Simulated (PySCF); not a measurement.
Species: maleimide, C4H3NO2.
Numbering: `[O:1]=[C:2]1[CH:3]=[CH:4][C:5](=[O:6])[NH:7]1` (hydrogens: H8 on C3; H9 on C4; H10 on N7)

The same species was optimised twice, with GFN2-xTB and with PBE0-D3(BJ)/def2-SVP (PySCF), and the same property calculations (PySCF, gas phase) were run on both structures.

```json
{"coordinate": "C2–C3 (Å)", "GFN2-xTB": "1.494", "PBE0-D3(BJ)/def2-SVP": "1.501", "change": "+0.007"}
{"coordinate": "C3=C4 (Å)", "GFN2-xTB": "1.330", "PBE0-D3(BJ)/def2-SVP": "1.337", "change": "+0.007"}
{"coordinate": "C4–C5 (Å)", "GFN2-xTB": "1.494", "PBE0-D3(BJ)/def2-SVP": "1.501", "change": "+0.007"}
{"coordinate": "C2–N7 (Å)", "GFN2-xTB": "1.383", "PBE0-D3(BJ)/def2-SVP": "1.389", "change": "+0.006"}
{"coordinate": "C5–N7 (Å)", "GFN2-xTB": "1.384", "PBE0-D3(BJ)/def2-SVP": "1.389", "change": "+0.005"}
{"coordinate": "C5=O6 (Å)", "GFN2-xTB": "1.200", "PBE0-D3(BJ)/def2-SVP": "1.202", "change": "+0.002"}
{"coordinate": "O1=C2 (Å)", "GFN2-xTB": "1.200", "PBE0-D3(BJ)/def2-SVP": "1.202", "change": "+0.002"}
{"coordinate": "C4–C5–O6 (°)", "GFN2-xTB": "129.3", "PBE0-D3(BJ)/def2-SVP": "128.3", "change": "-1.0"}
{"coordinate": "O1–C2–C3 (°)", "GFN2-xTB": "129.3", "PBE0-D3(BJ)/def2-SVP": "128.4", "change": "-0.9"}
{"coordinate": "O6–C5–N7 (°)", "GFN2-xTB": "125.9", "PBE0-D3(BJ)/def2-SVP": "126.5", "change": "+0.6"}
{"coordinate": "O1–C2–N7 (°)", "GFN2-xTB": "125.9", "PBE0-D3(BJ)/def2-SVP": "126.5", "change": "+0.6"}
{"coordinate": "C2–N7–C5 (°)", "GFN2-xTB": "112.4", "PBE0-D3(BJ)/def2-SVP": "112.1", "change": "-0.3"}
{"coordinate": "C3–C2–N7 (°)", "GFN2-xTB": "104.9", "PBE0-D3(BJ)/def2-SVP": "105.2", "change": "+0.3"}
{"coordinate": "C4–C5–N7 (°)", "GFN2-xTB": "104.9", "PBE0-D3(BJ)/def2-SVP": "105.2", "change": "+0.3"}
{"coordinate": "C2–C3–C4 (°)", "GFN2-xTB": "108.9", "PBE0-D3(BJ)/def2-SVP": "108.8", "change": "-0.1"}
```

Rotational constants: A = 6876, B = 2389, C = 1773 MHz (GFN2-xTB) against A = 6847, B = 2370, C = 1760 MHz (PBE0-D3(BJ)/def2-SVP). Point groups within 0.08 Å: C2v and C2v.

On the GFN2-xTB structure: HOMO (eV) -8.13 [PBE0/pcSseg-1]; LUMO (eV) -2.89 [PBE0/pcSseg-1]; dipole (D) 1.62 [PBE0/pcSseg-1]; GIAO shielding of O1/O6 (mean) (ppm) -181.6 [PBE0/pcSseg-1]; GIAO shielding of C2/C5 (mean) (ppm) 13.2 [PBE0/pcSseg-1]; GIAO shielding of C3/C4 (mean) (ppm) 44.7 [PBE0/pcSseg-1]; GIAO shielding of N7 (ppm) 96.8 [PBE0/pcSseg-1].

Problem. What do these properties become on the PBE0-D3(BJ)/def2-SVP structure?

Solution. 
```
                                    property          level  on GFN2-xTB  on PBE0-D3(BJ)/def2-SVP  change
                                   HOMO (eV)  PBE0/pcSseg-1        -8.13                    -8.14   -0.01
                                   LUMO (eV)  PBE0/pcSseg-1        -2.89                    -2.89    0.00
                                  dipole (D)  PBE0/pcSseg-1         1.62                     1.56   -0.06
energy, GFN2-xTB geometry as zero (kcal/mol)  PBE0/pcSseg-1          0.0                     -0.2    -0.2
        GIAO shielding of O1/O6 (mean) (ppm)  PBE0/pcSseg-1       -181.6                   -183.4    -1.8
        GIAO shielding of C2/C5 (mean) (ppm)  PBE0/pcSseg-1         13.2                     12.4    -0.8
        GIAO shielding of C3/C4 (mean) (ppm)  PBE0/pcSseg-1         44.7                     42.6    -2.1
                  GIAO shielding of N7 (ppm)  PBE0/pcSseg-1         96.8                     96.9    +0.1
```

The heavy atoms differ by 0.009 Å rms after alignment. Among bonds between heavy atoms C2–C3, C2–N7, C3=C4 and C4–C5 change most and about equally (+0.006 to +0.007 Å). Changes are differences of the printed values. Neither structure is proved a minimum here.

Wall time of the runs with 10 atoms in the input: PBE0/pcSseg-1 NMR shielding (2 runs), 8.7 to 10 s each; PBE0-D3(BJ)/def2-SVP geometry optimisation, 18 s. They ran on one thread (processor not recorded). This isn't a like-for-like benchmark.
